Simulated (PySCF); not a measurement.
**CH3P (phosphethene): CCSDTQ/STO-3G**

What is the energy change on altering one bond length of CH3P (phosphethene) at CCSDTQ/STO-3G? 

The calculation is run with PySCF 2.14.0.

### 1 The structure to begin with

CH3P has 5 atoms, charge 0, and is taken as a singlet. As SMILES, `C=P`. The shape comes from GFN2-xTB, which is rough for such elements, and wasn't checked as a minimum.

Bond lengths: C1–P2 1.663 Å, C1–H3 1.078 Å, C1–H4 1.077 Å, P2–H5 1.408 Å. Angles: C1–P2–H5 97.7°, P2–C1–H3 119.7°, P2–C1–H4 124.4°, H3–C1–H4 115.8°.

### 2 A single-point energy at CCSDTQ/STO-3G

Contents of run.py:

```python
from pyscf import gto, cc

system = gto.Mole()
system.atom = '''
C     -0.407217    -0.931295     0.172041
P      1.408299     1.467788     1.079846
H     -0.603673    -2.561486     1.377950
H     -1.437798    -0.995470    -1.581361
H      1.040389     3.020463    -1.048477
'''
system.basis = 'sto-3g'
system.unit = 'bohr'
system.charge = 0
system.spin = 0
system.verbose = 3
system.max_memory = 1860
system.build()

mf = system.RHF()
mf.conv_tol = 1e-10
mf.kernel()
if not mf.converged:
    mf = mf.newton().run(mf.mo_coeff, mf.mo_occ)

mycc = cc.CCSDTQ(mf, frozen=6)
mycc.kernel()
etot = mycc.e_tot
print(f'total energy: {etot:.8f} hartree')
```

Launch:

```console
$ OMP_NUM_THREADS=1 python run.py
```

The program printed:

```text
converged SCF energy = -375.98591760476
_make_eris_incore_RCCSDTQ

WARN: A large `blksize` is being used, which may cause large memory consumption
      for storing contraction intermediates. If memory is sufficient, consider using
      `pyscf.cc.rccsdtq_highm.RCCSDTQ` instead.

RCCSDTQ converged
E(RCCSDTQ) = -376.1380314527166   E_corr = -0.1521138479565914
E_corr(same-spin) = -0.0104545286441589
E_corr(oppo-spin) = -0.141659319312433
total energy: -376.13803145 hartree
```

Run time: 16 s. Hardware: 1 thread of Intel Xeon Platinum 8259CL at 2.50GHz (Skylake/Cascade Lake), shared host; peak memory 0.14 GiB.

### 3 The distorted shape at the same level

Contents of calc.py:

```python
from pyscf import gto, cc

molecule = gto.M(
    atom=[
    ('C', (-0.407649, -0.746745, -0.005044)),
    ('P', (0.745240, 0.776720, 0.571430)),
    ('H', (-0.511609, -1.609405, 0.633096)),
    ('H', (-0.953009, -0.780705, -0.932904)),
    ('H', (0.550550, 1.598360, -0.554830)),
],
    basis='sto-3g',
    max_memory=1860,
    charge=0,
    verbose=3,
)

mf = molecule.RHF()
mf.conv_tol = 1e-10
mf.kernel()
if not mf.converged:
    mf = mf.newton().run(mf.mo_coeff, mf.mo_occ)

mycc = cc.CCSDTQ(mf, frozen=6)
mycc.kernel()
e_tot = mycc.e_tot
print('E(%s) = %.9f' % ('CCSDTQ', e_tot))
```

Launch:

```console
$ OMP_NUM_THREADS=1 python calc.py
```

The program printed:

```text
converged SCF energy = -375.894628661983
_make_eris_incore_RCCSDTQ

WARN: A large `blksize` is being used, which may cause large memory consumption
      for storing contraction intermediates. If memory is sufficient, consider using
      `pyscf.cc.rccsdtq_highm.RCCSDTQ` instead.

RCCSDTQ converged
E(RCCSDTQ) = -376.0944411707912   E_corr = -0.1998125088083805
E_corr(same-spin) = -0.00860863951986647
E_corr(oppo-spin) = -0.191203869288514
E(CCSDTQ) = -376.094441171
```

It took 26 s on 1 thread of Intel Xeon Platinum 8259CL at 2.50GHz (Skylake/Cascade Lake), shared host; peak memory 0.13 GiB.

### 4 What came out

Level: CCSDTQ/STO-3G, 6 core orbitals frozen.

| quantity | value |
| --- | --- |
| first shape: total energy | -376.13803 Eh |
| first shape: dipole moment (Hartree–Fock density) | 0.36 D |
| first shape: HOMO energy (Hartree–Fock orbitals) | -7.04 eV |
| first shape: LUMO energy (Hartree–Fock orbitals) | 6.50 eV |
| first shape: HOMO–LUMO gap (Hartree–Fock orbitals) | 13.54 eV |
| first shape: correlation energy (6 core orbitals frozen) | -152.1 mEh |
| first shape: T1 diagnostic | 0.004 |
| distorted shape: total energy | -376.09444 Eh |
| distorted shape: dipole moment (Hartree–Fock density) | 0.62 D |
| distorted shape: HOMO energy (Hartree–Fock orbitals) | -5.04 eV |
| distorted shape: LUMO energy (Hartree–Fock orbitals) | 4.97 eV |
| distorted shape: HOMO–LUMO gap (Hartree–Fock orbitals) | 10.00 eV |
| distorted shape: correlation energy (6 core orbitals frozen) | -199.8 mEh |
| distorted shape: T1 diagnostic | 0.022 |
| energy change with the C1–P2 bond stretched from 1.663 to 1.996 Å | 1.186 eV |

With the C1–P2 bond stretched from 1.663 to 1.996 Å the energy rises by 1.19 eV (27 kcal/mol). The first shape isn't relaxed at this level, so the change isn't measured from a minimum. The T1 diagnostic (distorted shape) of 0.022 is above the customary mark of 0.02, so a single reference may not serve.
